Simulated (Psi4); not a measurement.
# H2O2 (hydrogen peroxide): PBE/aug-cc-pVTZ

What is the energy change on altering one bond length of H2O2 (hydrogen peroxide) at PBE/aug-cc-pVTZ? 

Program for the calculation: Psi4 1.11.

## Step 1: The system as given

H2O2: 4 atoms, total charge 0, spin state singlet. SMILES: `OO`. Geometry: relaxed at PBE0-D4/def2-TZVP.

Bond lengths: O1–O2 1.426 Å, O1–H3 0.965 Å, O2–H4 0.965 Å. Angles: O1–O2–H4 101.1°, O2–O1–H3 101.1°.

## Step 2: A single-point energy at PBE/aug-cc-pVTZ

Input file input.dat:

```
memory 1600 MB

molecule mol {
  O     -0.91991868    -1.09811985     0.05782562
  O      0.09127377     1.37647651     0.39098434
  H      0.35224495    -2.11082408     0.88325799
  H      0.47639996     1.83265640    -1.33206795
  units bohr
  symmetry c1
}

set globals {
  basis                aug-cc-pVTZ
  reference            rks
  puream               true
  scf_type             pk
  dft_radial_points    99
  dft_spherical_points 590
}

e_tot, wfn = energy('pbe', return_wfn=True)
```

Command:

```console
psi4 input.dat output.dat -n 1
```

output.dat:

```text
[...]
  Running in c1 symmetry.
[...]
  Nuclear repulsion =   37.283118750301384
[...]
  Multiplicity = 1
[...]
  Nalpha       = 9
  Nbeta        = 9
[...]
    Number of basis functions: 138
[...]
   @RKS iter   1:  -151.31539634673325   -2.36346e-01   4.67210e-03 DIIS/ADIIS
[...]
   @RKS iter   7:  -151.46365301978867   -6.11240e-08   7.53823e-07 DIIS
[...]
    Orbital Energies [Eh]
    ---------------------
    Doubly Occupied:
       1A    -18.816494     2A    -18.816435     3A     -1.048691
       4A     -0.825229     5A     -0.502189     6A     -0.445739
       7A     -0.382652     8A     -0.274877     9A     -0.234424
[...]
  @RKS Final Energy:  -151.46365301978867
   => Energetics <=
    Nuclear Repulsion Energy =             37.2831187503013837
    One-Electron Energy =                -282.1794307901528214
    Two-Electron Energy =                 111.1134333386576856
    DFT Exchange-Correlation Energy =     -17.6807743185949171
    Empirical Dispersion Energy =           0.0000000000000000
    VV10 Nonlocal Energy =                  0.0000000000000000
    Total Energy =                       -151.4636530197886657
[...]
 Multipole Moments:
 ------------------------------------------------------------------------------------
     Multipole            Electronic (a.u.)      Nuclear  (a.u.)        Total (a.u.)
 ------------------------------------------------------------------------------------
 L = 1.  Multiply by 2.5417464519 to convert [e a0] to [Debye]
 Dipole X            :         -0.2171908            0.7731780            0.5559872
 Dipole Y            :          0.0728102           -0.2596362           -0.1868260
 Dipole Z            :          0.1175590           -0.4187680           -0.3012090
 Magnitude           :                                                    0.6593577
[...]
```

Run time: 11 s. Hardware: 1 thread of Intel Xeon 6975P-C (Granite Rapids), shared host; peak memory 1 GiB.

## Step 3: The distorted shape, same level

Input file job.dat:

```
memory 1.6 GB

molecule system {
  0 1
  O     -1.11249311    -1.32622302     0.91940278
  O     -0.10130066     1.14837334     1.25256150
  H      0.15967052    -2.33892725     1.74483515
  H      0.47639996     1.83265640    -1.33206795
  units bohr
  symmetry c1
}

set basis aug-cc-pVTZ
set puream true
set scf_type pk
set dft_radial_points 99
set dft_spherical_points 590

energy('pbe')
print_variables()
```

Command:

```console
psi4 -i job.dat -o job.out -n 1
```

job.out:

```text
[...]
  Running in c1 symmetry.
[...]
  Nuclear repulsion =   35.435323826270832
[...]
  Multiplicity = 1
[...]
  Nalpha       = 9
  Nbeta        = 9
[...]
    Number of basis functions: 138
[...]
   @RKS iter   1:  -151.20132164133429   -2.67172e-01   4.91805e-03 DIIS/ADIIS
[...]
   @RKS iter  10:  -151.39271358646099   -1.62682e-08   9.16421e-08 DIIS
[...]
    Orbital Energies [Eh]
    ---------------------
    Doubly Occupied:
       1A    -18.840856     2A    -18.821189     3A     -1.032162
       4A     -0.783724     5A     -0.475657     6A     -0.420569
       7A     -0.379171     8A     -0.267142     9A     -0.230101
[...]
  @RKS Final Energy:  -151.39271358646099
   => Energetics <=
    Nuclear Repulsion Energy =             35.4353238262708317
    One-Electron Energy =                -278.6367324908119372
    Two-Electron Energy =                 109.3391358164394660
    DFT Exchange-Correlation Energy =     -17.5304407383593457
    Empirical Dispersion Energy =           0.0000000000000000
    VV10 Nonlocal Energy =                  0.0000000000000000
    Total Energy =                       -151.3927135864609852
[...]
 Multipole Moments:
 ------------------------------------------------------------------------------------
     Multipole            Electronic (a.u.)      Nuclear  (a.u.)        Total (a.u.)
 ------------------------------------------------------------------------------------
 L = 1.  Multiply by 2.5417464519 to convert [e a0] to [Debye]
 Dipole X            :         -0.3451617            0.8630200            0.5178583
 Dipole Y            :         -0.1124401           -0.1532188           -0.2656589
 Dipole Z            :          0.5241225           -0.8207209           -0.2965984
 Magnitude           :                                                    0.6532400
[...]
```

It took 13 s on 1 thread of Intel Xeon 6975P-C (Granite Rapids), shared host; peak memory 1 GiB.

## Step 4: What came out

Level: PBE/aug-cc-pVTZ.

| quantity | value |
| --- | --- |
| first shape: total energy | -151.46365 Eh |
| first shape: dipole moment | 1.68 D |
| first shape: HOMO energy | -6.38 eV |
| first shape: LUMO energy | -1.08 eV |
| first shape: HOMO–LUMO gap | 5.30 eV |
| distorted shape: total energy | -151.39271 Eh |
| distorted shape: dipole moment | 1.66 D |
| distorted shape: HOMO energy | -6.26 eV |
| distorted shape: LUMO energy | -3.27 eV |
| distorted shape: HOMO–LUMO gap | 2.99 eV |
| energy change with the O2–H4 bond stretched from 0.965 to 1.447 Å | 1.930 eV |

What this shows: One bond (distorted shape) is far stretched, which a spin-restricted single reference describes badly; a broken-symmetry solution may lie lower. With the O2–H4 bond stretched from 0.965 to 1.447 Å the energy rises by 1.93 eV (45 kcal/mol). The first shape isn't relaxed at this level, so the change isn't measured from a minimum. A restricted reference can't describe the breaking bond well at this length.
